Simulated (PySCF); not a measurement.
**Run times of cluster calculations**

Single jobs in PySCF with density fitting, those on clusters of several parts including the runs of the parts alone, on shared hosts, each launched as `OMP_NUM_THREADS=1 python cluster_run.py task.json out`; times are rough.

| system (of a reaction: its main species) | parts or species | job | basis functions | threads × CPU | wall time | peak memory (GiB) |
| --- | --- | --- | --- | --- | --- | --- |
| Ca2+ and acetonitrile | 2 | vibrations by differences of gradients, PBE0-D3(BJ)/def2-SVPD | 111 | 1 × AMD EPYC 9R45 | 110 s | 0.59 |
| sulfur trioxide and water | 2 | interaction energy with counterpoise and decomposition, PBE0-D3(BJ)/def2-TZVPD | 224 | 1 × AMD EPYC 9R45 | 12 s | 0.88 |
| Si3H6Cl | 1 | EPR g and hyperfine tensors, BHandHLYP/IGLO-III on Cl Si, pcH-1 on H | 236 | 1 × AMD EPYC 9R45 | 22 s | 0.77 |
| gallane and ammonia | 2 | core levels, SCAN, 1 core hole | 102 | 1 × AMD EPYC 9R45 | 2.6 s | 0.55 |
| C3H6F2OS and 4 × ammonia | 5 | interaction energy with counterpoise and decomposition, B3LYP-D3(BJ)/def2-SVP | 248 | 1 × AMD EPYC 9R45 | 74 s | 0.96 |

```tsv
system (of a reaction: its main species)	parts or species	job	basis functions	threads × CPU
bromine monofluoride and ethylene	2	spin-spin couplings, B3LYP/pcJ-1, pcSseg-1 on Br	162	1 × AMD EPYC 9R45
Zn2+ and methanol	2	interaction energy with counterpoise and decomposition, wB97M-D3(BJ)/def2-TZVPD	164	1 × AMD EPYC 9R45
C3H6F2OS and 4 × ammonia	5	NMR shieldings, WP04/def2-SVP, charges and field gradients	248	1 × AMD EPYC 9R45
```

Estimate wall time and peak memory of the jobs in the second table.

bromine monofluoride and ethylene, spin-spin couplings: 12 s, 0.94 GiB; Zn2+ and methanol, interaction energy with counterpoise and decomposition: 12 s, 0.78 GiB; C3H6F2OS and 4 × ammonia, NMR shieldings: 54 s, 1.2 GiB.
